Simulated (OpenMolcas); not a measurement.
# A workflow on quartet SiH3, part 2 of 2

OpenMolcas 26.06. The steps go on from the part before.

### Step 4. A single-point energy at MRACPF(7,7)/3-21G (run 9)

File step9.input:

```
* H3Si MR-ACPF

&GATEWAY
 BASLIB = $CurrDir
 COORD
 4
 angstrom
 Si       0.206560      -0.018900      -0.115090
 H        0.587110       0.661780       1.105640
 H       -0.194960      -1.401590       0.043390
 H       -0.598710       0.758710      -1.033940
 BASIS = 3-21G
 GROUP = NoSym

&SEWARD

&RASSCF
 FILEORB = $CurrDir/step2.RasOrb
 SPIN = 4
 NACTEL = 7 0 0
 INACTIVE = 5
 RAS2 = 7
 ORBLISTING = Nothing
 ORBAPPEAR = Compact

&MOTRA
 LUMORB
 FROZEN = 5

&GUGA
 ELECTRONS = 7
 SPIN = 4
 INACTIVE = 0
 ACTIVE = 7
 CIALL = 1

&MRCI
 ACPF
```

The basis set 3-21G is read from a file made from the Basis Set Exchange's data (not shown).

Command:

```bash
$ export MOLCAS_MEM=1860
$ pymolcas step9.input > step9.log
```

Output:

```text
--- Start Module: gateway ---

                                              &GATEWAY

                       available to each process: 1.9 GB of memory, 1 thread

 Basis Set     1 Label: SI.3-21G
 Basis set is read from library:.
 basistype.tbl is not found

 Basis Set     2 Label: H.3-21G
 Basis set is read from library:.
 basistype.tbl is not found

++    Symmetry information:
      ---------------------

                    Character Table for C1

                             E
                    a        1  x, y, xy, Rz, z, xz, Ry, yz, Rx, I
--

++    Basis set information:
      ----------------------

      Basis set label: SI.3-21G.........

      Electronic valence basis set:
      ------------------
      Associated Effective Charge  14.000000 au
      Associated Actual Charge     14.000000 au
      Nuclear Model: Point charge

      Shell  nPrim  nBasis  Cartesian Spherical Contaminant
         s       9       4        X
         p       6       3        X

      Basis set label: H.3-21G.........

      Electronic valence basis set:
      ------------------
      Associated Effective Charge   1.000000 au
      Associated Actual Charge      1.000000 au
      Nuclear Model: Point charge

      Shell  nPrim  nBasis  Cartesian Spherical Contaminant
         s       3       2        X
--

++    Molecular structure info:
      -------------------------

                    ************************************************
                    **** Cartesian Coordinates / bohr, angstrom ****
                    ************************************************

     Center  Label                x              y              z                     x              y              z
        1      SI1              0.390342      -0.035716      -0.217489              0.206560      -0.018900      -0.115090
        2      H2               1.109477       1.250583       2.089357              0.587110       0.661780       1.105640
        3      H3              -0.368421      -2.648621       0.081995             -0.194960      -1.401590       0.043390
        4      H4              -1.131398       1.433754      -1.953863             -0.598710       0.758710      -1.033940

                    ***************************************
                    *    InterNuclear Distances / bohr    *
                    ***************************************

               1 SI1           2 H2            3 H3            4 H4
    1 SI1      0.000000
    2 H2       2.737381        0.000000
    3 H3       2.737277        4.627902        0.000000
    4 H4       2.736792        4.626305        4.625218        0.000000

                    *******************************************
                    *    InterNuclear Distances / angstrom    *
                    *******************************************

               1 SI1           2 H2            3 H3            4 H4
    1 SI1      0.000000
    2 H2       1.448560        0.000000
    3 H3       1.448505        2.448980        0.000000
    4 H4       1.448248        2.448135        2.447560        0.000000

                    **************************************
                    *    Valence Bond Angles / degree    *
                    **************************************
                          Atom centers                 Phi
                      2 H2       1 SI1      3 H3       115.41
                      2 H2       1 SI1      4 H4       115.37
                      3 H3       1 SI1      4 H4       115.33
--

            Nuclear Potential Energy             15.99286863 au

--- Stop Module: gateway /rc=_RC_ALL_IS_WELL_ ---

--- Start Module: seward ---

                                              &SEWARD

                       available to each process: 1.9 GB of memory, 1 thread

               SEWARD will generate:
                  Multipole Moment integrals up to order  2
                  Kinetic Energy integrals
                  Nuclear Attraction integrals (point charge)
                  One-Electron Hamiltonian integrals
                  Velocity integrals
                  Orbital angular momentum around (  0.3396  -0.0311  -0.1892 )
                  Velocity quadrupole around (  0.3396  -0.0311  -0.1892 )
                  Two-Electron Repulsion integrals

                   Integrals are discarded if absolute value <: 1.00E-14
                   Integral cutoff threshold is set to       <: 1.00E-16

            Nuclear Potential Energy             15.99286863 au

      Basis set specifications :
      Symmetry species         a
      Basis functions           19

--- Stop Module: seward /rc=_RC_ALL_IS_WELL_ ---

--- Start Module: rasscf ---

                                              &RASSCF

                       available to each process: 1.9 GB of memory, 1 thread

      Header of the ONEINT file:
      --------------------------

      OrdInt status: non-squared

      Cartesian coordinates in angstrom:
      -----------------------------------------------------
      No.  Label        X            Y            Z
      -----------------------------------------------------
       1   SI1        0.20656000  -0.01890000  -0.11509000
       2   H2         0.58711000   0.66178000   1.10564000
       3   H3        -0.19496000  -1.40159000   0.04339000
       4   H4        -0.59871000   0.75871000  -1.03394000
      -----------------------------------------------------
      Nuclear repulsion energy =   15.99286863

++    Wave function specifications:
      -----------------------------

[... 63 lines left out ...]
                                         RASSCF iterations: Energy and convergence statistics
[... 9 lines left out ...]
      Convergence after  5 iterations
[... 7 lines left out ...]
      Note: transformation to natural orbitals
[... 2 lines left out ...]
      printout of CI-coefficients larger than  0.05 for root  1
      energy=    -288.775800
      conf/sym  1111111     Coeff  Weight
[... 7 lines left out ...]
      Natural orbitals and occupation numbers for root  1
[... 3 lines left out ...]
      *                                                    Final results                                                     *
[... 2 lines left out ...]
++    Final optimization conditions:
[... 3 lines left out ...]
      RASSCF energy for state  1                   -288.77580036
[... 9 lines left out ...]
      Final state energy(ies):
[... 2 lines left out ...]
::    RASSCF root number  1 Total energy:   -288.77580036
      Von Neumann Entropy (Root   1) =  1.72558
[... 28 lines left out ...]
      Dipole Moment (debye):
[... 27 lines left out ...]
      Natural orbitals for root   1 are written to the RASORB.1 file
      Spin density orbitals for root   1 are written to the SPDORB.1 file
[... 9 lines left out ...]
      *** WARNING: Default frozen orbitals is overwritten by user input.
[... 16 lines left out ...]
      Nuclear repulsion energy =   15.99286863
[... 496 lines left out ...]
      Nuclear repulsion energy =   15.99286863
[... 21 lines left out ...]
      ENERGY CONVERGENCE THRESHOLD  1.00E-08
[... 589 lines left out ...]
                     ROOT      1              2              3
[... 12 lines left out ...]
          CONVERGENCE STATISTICS:
[... 6 lines left out ...]
  UNCONVERGED.
[... 1 line left out ...]
               FINAL RESULTS FOR STATE NR   1
[... 1 line left out ...]
            REFERENCE CI ENERGY:  -288.77580037
         EXTRA-REFERENCE WEIGHT:     0.02444486
        ACPF CORRELATION ENERGY:    -0.02697497
                    ACPF ENERGY:  -288.80277534
[... 2369 lines left out ...]
 NATURAL ORBITALS OF STATE NR.  1
[... 2 lines left out ...]
 NATURAL ORBITALS IN AO BASIS. IN EACH SYMMETRY,
[... 6 lines left out ...]
     ORBITAL             1       2       3       4       5       6       7       8       9      10
     OCC.NO.         2.00000 2.00000 2.00000 2.00000 2.00000 1.97424 1.75894 1.21175 0.99913 0.78740

   1  SI1    1s       0.9877 -0.2901  0.0014 -0.0000 -0.0002  0.0575  0.0184  0.0007  0.0144  0.0385
[... 17 lines of this table left out ...]
  19  H4     1s      -0.0006  0.0064 -0.0021 -0.0046 -0.0009  0.2232 -0.3166 -0.0220 -0.0868 -0.1794

     ORBITAL            11      12      13      14      15      16      17      18      19
     OCC.NO.         0.23010 0.02935 0.00232 0.00189 0.00148 0.00130 0.00097 0.00071 0.00042

   1  SI1    1s       0.0004 -0.0246 -0.0007  0.0163 -0.0461  0.0062  0.0289 -0.0065  0.0090
[... 17 lines of this table left out ...]
  19  H4     1s       0.1468  0.7946 -0.1774  0.2806 -0.0500  0.3738 -0.0216 -0.4607  2.3001
  **********************************************************************

 MULLIKEN CHARGES FOR STATE NR  1

++    Molecular charges:
      ------------------

      Mulliken charges per centre and basis function type
      ---------------------------------------------------

                SI1     H2      H3      H4
      1s       5.4977  1.0304  1.0023  1.0677
      2px      2.8668  0.0000  0.0000  0.0000
      2pz      2.8978  0.0000  0.0000  0.0000
      2py      2.6372  0.0000  0.0000  0.0000
      Total   13.8996  1.0304  1.0023  1.0677

      N-E      0.1004 -0.0304 -0.0023 -0.0677

      Total electronic charge=   17.000000

      Total            charge=    0.000000
--

  **********************************************************************

  SUMMARY OF ENERGIES:
                ROOT:       1
        TOTAL ENERGY:   -288.80277534

  Energies, machine-readable format:
  ACPF State   1     Total energy:   -288.80277534

  EXPECTATION VALUES OF VARIOUS OPERATORS:
 (Note: Electronic multipoles include a negative sign.)

    PROPERTY :MLTPL  0   COMPONENT:   1
     GAUGE ORIGIN:      0.00000000      0.00000000      0.00000000
             ROOT:       1
       ELECTRONIC:    -17.00000000
          NUCLEAR:     17.00000000
            TOTAL:      0.00000000

    PROPERTY :MLTPLS 0   COMPONENT:   1
     GAUGE ORIGIN:      0.00000000      0.00000000      0.00000000
             ROOT:       1
       ELECTRONIC:    -17.00000000
          NUCLEAR:     17.00000000
            TOTAL:      0.00000000

    PROPERTY :MLTPL  1   COMPONENT:   1
     GAUGE ORIGIN:      0.33958168     -0.03107133     -0.18920631
             ROOT:       1
       ELECTRONIC:      0.71325209
          NUCLEAR:     -0.69844475
            TOTAL:      0.01480734

    PROPERTY :MLTPL  1   COMPONENT:   2
     GAUGE ORIGIN:      0.33958168     -0.03107133     -0.18920631
             ROOT:       1
       ELECTRONIC:     -0.08190812
          NUCLEAR:      0.06390688
            TOTAL:     -0.01800123

    PROPERTY :MLTPL  1   COMPONENT:   3
     GAUGE ORIGIN:      0.33958168     -0.03107133     -0.18920631
             ROOT:       1
       ELECTRONIC:     -0.48524509
          NUCLEAR:      0.38915572
            TOTAL:     -0.09608937

    PROPERTY :MLTPL  2   COMPONENT:   1
     GAUGE ORIGIN:      0.33958168     -0.03107133     -0.18920631
             ROOT:       1
       ELECTRONIC:    -16.42776654
          NUCLEAR:      3.29386007
            TOTAL:    -13.13390647

    PROPERTY :MLTPL  2   COMPONENT:   2
     GAUGE ORIGIN:      0.33958168     -0.03107133     -0.18920631
             ROOT:       1
       ELECTRONIC:     -0.61271866
          NUCLEAR:      0.68194322
            TOTAL:      0.06922456

    PROPERTY :MLTPL  2   COMPONENT:   3
     GAUGE ORIGIN:      0.33958168     -0.03107133     -0.18920631
             ROOT:       1
       ELECTRONIC:     -3.65416619
          NUCLEAR:      4.13791997
            TOTAL:      0.48375378

    PROPERTY :MLTPL  2   COMPONENT:   4
     GAUGE ORIGIN:      0.33958168     -0.03107133     -0.18920631
             ROOT:       1
       ELECTRONIC:    -22.92562309
          NUCLEAR:     10.64022081
            TOTAL:    -12.28540229

    PROPERTY :MLTPL  2   COMPONENT:   5
     GAUGE ORIGIN:      0.33958168     -0.03107133     -0.18920631
             ROOT:       1
       ELECTRONIC:      0.64606859
          NUCLEAR:     -0.37262901
            TOTAL:      0.27343958

    PROPERTY :MLTPL  2   COMPONENT:   6
     GAUGE ORIGIN:      0.33958168     -0.03107133     -0.18920631
             ROOT:       1
       ELECTRONIC:    -21.37416411
          NUCLEAR:      8.39061325
            TOTAL:    -12.98355086

    PROPERTY :KINETIC    COMPONENT:   1
     GAUGE ORIGIN:      0.00000000      0.00000000      0.00000000
             ROOT:       1
       ELECTRONIC:    289.59714725
          NUCLEAR:      0.00000000
            TOTAL:    289.59714725

    PROPERTY :ATTRACT    COMPONENT:   1
     GAUGE ORIGIN:      0.00000000      0.00000000      0.00000000
             ROOT:       1
       ELECTRONIC:   -721.55236683
          NUCLEAR:     15.99286863
            TOTAL:   -705.55949819

    PROPERTY :ATTRACTS   COMPONENT:   1
     GAUGE ORIGIN:      0.00000000      0.00000000      0.00000000
             ROOT:       1
       ELECTRONIC:   -721.60976685
          NUCLEAR:     15.99286863
            TOTAL:   -705.61689822

    PROPERTY :MLTPV  2   COMPONENT:   1
     GAUGE ORIGIN:      0.33958168     -0.03107133     -0.18920631
             ROOT:       1
       ELECTRONIC:     19.66503239
          NUCLEAR:      0.00000000
            TOTAL:     19.66503239

    PROPERTY :MLTPV  2   COMPONENT:   2
     GAUGE ORIGIN:      0.33958168     -0.03107133     -0.18920631
             ROOT:       1
       ELECTRONIC:     -1.10737889
          NUCLEAR:      0.00000000
            TOTAL:     -1.10737889

    PROPERTY :MLTPV  2   COMPONENT:   3
     GAUGE ORIGIN:      0.33958168     -0.03107133     -0.18920631
             ROOT:       1
       ELECTRONIC:     -0.01753910
          NUCLEAR:      0.00000000
            TOTAL:     -0.01753910

    PROPERTY :MLTPV  2   COMPONENT:   4
     GAUGE ORIGIN:      0.33958168     -0.03107133     -0.18920631
             ROOT:       1
       ELECTRONIC:     17.49294306
          NUCLEAR:      0.00000000
            TOTAL:     17.49294306

    PROPERTY :MLTPV  2   COMPONENT:   5
     GAUGE ORIGIN:      0.33958168     -0.03107133     -0.18920631
             ROOT:       1
       ELECTRONIC:     -1.01742161
          NUCLEAR:      0.00000000
            TOTAL:     -1.01742161

    PROPERTY :MLTPV  2   COMPONENT:   6
     GAUGE ORIGIN:      0.33958168     -0.03107133     -0.18920631
             ROOT:       1
       ELECTRONIC:     18.91964079
          NUCLEAR:      0.00000000
            TOTAL:     18.91964079

    PROPERTY :ONEHAM     COMPONENT:   1
     GAUGE ORIGIN:      0.00000000      0.00000000      0.00000000
             ROOT:       1
       ELECTRONIC:   -431.95521957
          NUCLEAR:     15.99286863
            TOTAL:   -415.96235094

    PROPERTY :ONEHAM 0   COMPONENT:   1
     GAUGE ORIGIN:      0.00000000      0.00000000      0.00000000
             ROOT:       1
       ELECTRONIC:   -431.95521957
          NUCLEAR:     15.99286863
            TOTAL:   -415.96235094

    PROPERTY :FCKINT     COMPONENT:   1
     GAUGE ORIGIN:      0.00000000      0.00000000      0.00000000
             ROOT:       1
       ELECTRONIC:   -183.59128202
          NUCLEAR:      0.00000000
            TOTAL:   -183.59128202

--- Stop Module: mrci /rc=_RC_ALL_IS_WELL_ ---
--- Module mrci spent 1 second ---

.##################.
.# Happy landing! #.
.##################.

    Timing: Wall=2.84 User=2.25 System=0.54
```

Wall time 3.3 s (1 thread of Intel Xeon 6975P-C (Granite Rapids), shared host); peak memory 0.37 GiB.

No converged result was reached.

### Step 5. The series

```csv
run,level,active rule,inactive,energy (Eh),dipole moment (D) of the reference,wall time
1,ROHF/3-21G,–,–,-288.738734,1.26,1.9 s
2,"CASSCF(7,7)/3-21G",full valence,5,-288.775800,1.13,1.4 s
3,"CASPT2(7,7)/3-21G",full valence,5,-288.794177,1.13,1.5 s
4,"CASPT2[IPEA 0](7,7)/3-21G",full valence,5,-288.795547,1.13,1.8 s
5,"SC-NEVPT2(7,7)/3-21G",full valence,5,-288.792671,1.13,1.8 s
6,"PC-NEVPT2(7,7)/3-21G",full valence,5,-288.793194,1.13,1.7 s
7,"MC-PDFT[tPBE](7,7)/3-21G",full valence,5,-289.156519,1.13,1.6 s
8,"MRCI(7,7)/3-21G",full valence,5,not converged,–,3.3 s
9,"MRACPF(7,7)/3-21G",full valence,5,not converged,–,3.3 s
```

### Step 6. Results

The summary covers parts 1 to 2.

| quantity | value |
| --- | --- |
| run 7, MC-PDFT[tPBE](7,7)/3-21G: total energy | -289.15652 Eh |
| run 7, MC-PDFT[tPBE](7,7)/3-21G: dipole moment (CASSCF density) | 1.13 D |

What this shows: Below the ROHF energy at the same shape and in the same basis (3-21G): CASSCF(7,7) -37.1 mEh; CASPT2(7,7) -55.4 mEh; CASPT2[IPEA 0](7,7) -56.8 mEh; SC-NEVPT2(7,7) -53.9 mEh; PC-NEVPT2(7,7) -54.5 mEh. Active-space methods hold only the correlation inside their space unless a perturbation or CI step follows. All runs together took 18 s, the longest 3.3 s. 
